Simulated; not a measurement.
in.yaml

```yaml
crystal:
  periodic: [false, false, false]
  atoms:
    - {symbol: Si, position_ang: [-0.042523, 0.096063, 1.701345]}
    - {symbol: As, position_ang: [0.039651, -0.018372, -0.635225]}
    - {symbol: H, position_ang: [0.026769, -1.426596, 1.763999]}
    - {symbol: H, position_ang: [-0.998195, -1.075279, -0.943937]}
    - {symbol: H, position_ang: [-0.790994, 1.190790, -1.009616]}
basis:
  gaussian: {orbitals: def2-mTZVP}
magnetization: {spin_polarized: true, initial_magnetization: 2}
correlation: {method: ccsd_t, electrons: outside_noble_gas}
accuracy: high
```

```sh
$ dft run in.yaml --threads 1 --pin off --events-out ev --progress --plain --max-ram 2393MiB
```

The program prints:

```
1196 factors; integrals over basis functions are off by at most 4.8e-9 eV
mean field evaluation 1: about -68701.5669 eV, gradient 8.4e0 eV
mean field evaluation 2: about -68701.5732 eV, gradient 8.4e0 eV
mean field evaluation 4: about -68702.7193 eV, gradient 1.8e0 eV
mean field evaluation 8: about -68702.8151 eV, gradient 2.2e-1 eV
mean field evaluation 16: about -68702.8207 eV, gradient 4.5e-8 eV
mean field evaluation 32: about -68700.3912 eV, gradient 4.0e0 eV
mean field evaluation 64: about -68699.0496 eV, gradient 6.3e-2 eV
mean field -68702.82073806 eV, -2524.7820936792 hartree, gradient 4.5e-8 eV, S^2 2.014205; 1 other end points of the search recorded, 0 dependent functions left out
determinant -68702.82073806 eV, -2524.7820936792 hartree, with singles and doubles -68708.07992584 eV, -2524.9753652652 hartree
determinant -68700.60553305 eV, -2524.7006863966 hartree, with singles and doubles -68706.22747734 eV, -2524.9072890384 hartree
19 core orbitals not correlated: weight in the atoms' cores, before any rotation towards them, 1.000 or more for the frozen orbitals, at most 0.000 for the correlated occupied ones
reference -68702.82073806 eV, -2524.7820936792 hartree; 7, 5 occupied and 41, 43 virtual orbitals, 1196 factors
second order -4.28332627 eV of doubles, -0.00000000 eV of singles
cycle   1  -5.24119755 eV  change   -2.0e-1 eV  update   1.8e-2
cycle   2  -5.25641702 eV  change   -1.5e-2 eV  update   5.8e-3
cycle   3  -5.25988183 eV  change   -3.5e-3 eV  update   2.7e-3
...
cycle  15  -5.26207188 eV  change    9.3e-8 eV  update   2.9e-7
cycle  16  -5.26207185 eV  change    2.9e-8 eV  update   1.2e-7
cycle  17  -5.26207186 eV  change   -7.2e-9 eV  update   6.2e-8
cycle  18  -5.26207185 eV  change    5.4e-9 eV  update   3.4e-8
cycle  19  -5.26207173 eV  change    1.2e-7 eV  update   8.2e-8
cycle  20  -5.26207169 eV  change    3.8e-8 eV  update   3.0e-8
cycle  21  -5.26207168 eV  change    1.3e-8 eV  update   1.1e-8
cycle  22  -5.26207168 eV  change    3.2e-9 eV  update   4.1e-9
cycle  23  -5.26207167 eV  change   8.5e-10 eV  update   1.7e-9
cycle  24  -5.26207167 eV  change   1.5e-10 eV  update  7.4e-10
perturbative correction -0.17779249 eV, -0.0065337533 hartree
Total energy: -68708.26060222 eV, -2524.9820049998 hartree
```

Ran on 1 thread of Arm Neoverse V2, shared host: 7 s wall, 0.27 GiB peak host memory.
